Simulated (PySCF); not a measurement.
Gas-phase reaction: CH2CHF + CH3CHF2 = CHF3 + C3H6 (propylene)

Energies from PySCF, thermal terms from the rigid-rotor harmonic-oscillator model, ideal gas at 1 bar. † marks an energy on the PBE0/def2-TZVP geometry and frequencies. All species are closed-shell singlets. B3LYP is the form with VWN-RPA correlation.

PBE/def2-TZVP† gives ΔH°(298 K) = -26 kJ.

### Question
What do PBE0/def2-QZVP†, r2SCAN/def2-TZVP†, B3LYP/def2-TZVP† give?

### Answer
PBE0/def2-QZVP†: -29 kJ; r2SCAN/def2-TZVP†: -29 kJ; B3LYP/def2-TZVP†: -25 kJ. For scale, ΔH°(298 K) is -26 kJ at this level, -29 kJ at ωB97M-V/def2-TZVP†, and runs from -47 to 7 kJ over the 20 levels computed.
